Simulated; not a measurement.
C4H4ClF (`C#CC(C)(F)Cl`) at its PBE0-D4/def2-TZVP geometry, where that method's forces vanish. Charge 0, multiplicity 1.

```
atom    x (Å)    y (Å)    z (Å)
  C1   0.7605   0.0178  -2.1713
  C2   0.4530  -0.2618  -1.0479
  C3   0.0492  -0.5595   0.3171
  C4  -0.6272   0.6002   1.0054
  F5  -0.8006  -1.6313   0.3124
 Cl6   1.5059  -1.0495   1.2501
  H7   1.0404   0.2549  -3.1710
  H8   0.0423   1.4581   1.0397
  H9  -0.8974   0.3055   2.0191
 H10  -1.5261   0.8655   0.4464
```

For each bond, give half the difference of the two atoms' forces along it (eV/Å; positive pushes the atoms apart) under PBE-D4, r2SCAN-D4, B3LYP-D4, ωB97M-V in def2-TZVPP. (Estimate.)

The calculation gave: 
```
  bond  length (Å)  PBE-D4  r2SCAN-D4  B3LYP-D4  ωB97M-V
 C1–C2       1.198    1.02       0.38     -0.05    -0.35
 C1–H7       1.065   -0.40      -0.24     -0.09     0.04
 C2–C3       1.454   -0.69      -0.34     -0.07     0.35
 C3–C4       1.509   -0.04       0.01      0.07     0.05
 C3–F5       1.368    0.64       0.34      0.37     0.16
C3–Cl6       1.798    0.33       0.28      0.30    -0.08
 C4–H8       1.089    0.09      -0.03     -0.06    -0.06
 C4–H9       1.090    0.10      -0.04     -0.07    -0.07
C4–H10       1.091    0.10      -0.03     -0.07    -0.08
```

B3LYP here is the variant with VWN-RPA as its local correlation; programs differ in this.

Program: an electronic-structure code.

Wall-clock times of runs on this molecule (10 atoms): PBE-D4/def2-TZVPP single point, 2.4 s; PBE0-D4/def2-TZVPP single point, 2.9 s; r2SCAN-D4/def2-TZVPP single point, 4.6 s; B3LYP-D4/def2-TZVPP single point, 4.8 s; wB97M-V/def2-TZVPP single point, 11 s; PBE0-D4/def2-TZVP relaxation, 34 s. They ran on 4 threads of Arm Neoverse V1. The hosts were shared, and the program was a development build.
